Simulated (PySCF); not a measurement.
Structure problem from calculated spectra and properties.

Formula: C3H5ClO.

- NMR, other nuclei: isotropic shieldings of nuclei other than C and H, by class: 195 (1 O), 677 (1 Cl) ppm [GIAO PBE/pcSseg-2]
- Dipole: 1.45 D [wB97X-D/def2-SVPD]
- UV, strongest line: among the 10 lowest singlet transitions: S2 at 6.75 eV (184 nm, f = 0.293) [TDDFT wB97X-D/def2-SVPD]
- Rotational structure: rotational constants A, B, C: 5.354, 3.700, 2.305 GHz [PBE0-D3(BJ)/def2-SVP]
- 13C NMR: chemical shifts (computed TMS as zero) by class: 166.6 (1 C), 96.4 (1 C), 60.6 (1 C) ppm [GIAO PBE/pcSseg-2]
- 1H NMR: chemical shifts (computed TMS as zero) by class: 4.69 (1 H), 4.48 (1 H), 3.68 (3 H) ppm [GIAO PBE/pcSseg-2]

Electronic properties: PySCF, gas phase, density fitting. Levels stand in brackets. Isolated species at its PBE0-D3(BJ)/def2-SVP geometry (one conformer only). NMR values are class means; diastereotopic atoms form classes of their own.

Question: Give a SMILES that accounts for the data.

Answer: Numbering: `[CH2:1]=[C:2]([Cl:3])[O:4][CH3:5]`. Its formula, C3H5ClO, gives 1 degree of unsaturation: 0 rings and 1 π bond in the structure found. 3 carbons fall into 3 classes; from least to most shielded: vinylic C–Cl carbon [C2] (166.6 ppm), terminal =CH2 carbon [C1] (96.4 ppm), methoxy carbon [C5] (60.6 ppm). Hydrogen classes from least to most shielded: 1 H on a terminal =CH2 carbon, C1 (4.69 ppm), 1 H on a terminal =CH2 carbon, C1 (4.48 ppm), 3 H on a methoxy carbon, C5 (3.68 ppm, a mean of values up to 1.3 ppm apart in this geometry). The other shieldings belong to: 195 ppm, ether oxygen [O4]; 677 ppm, vinyl chlorine [Cl3]. The optimised geometry has point group C1 and is an asymmetric top. Structure: `C=C(Cl)OC`. Computed isomers that give other values at the same levels: `ClC[C@@H]1CO1` (rotational constant A: 13.238 GHz; this holds for the one conformer computed); `O=CCCCl` (rotational constant A: 16.518 GHz; this holds for the one conformer computed); `ClC1COC1` (13C chemical shifts (computed TMS as zero) by class: 88.8 (2 C), 57.7 (1 C) ppm). The assignments are read from this structure; whether some other isomer fits the data as well wasn't checked.

Conformer computed: `[CH2:1]=[C:2]([Cl:3])[O:4][CH3:5]`: C1–C2–O4–C5 133°.

Wall time of the runs with 10 atoms in the input: PBE/pcSseg-2 NMR shielding (2 runs), 32 to 59 s each; PBE0-D3(BJ)/def2-SVP geometry optimisation (3 runs), 28 to 48 s each; TDDFT wB97X-D/def2-SVPD, 52 s. They ran on one thread of Arm Neoverse V2 or Intel Xeon Platinum 8259CL (where recorded). The times give a sense of scale, and aren't a controlled comparison. Some hosts were shared with other jobs, which can slow a run.
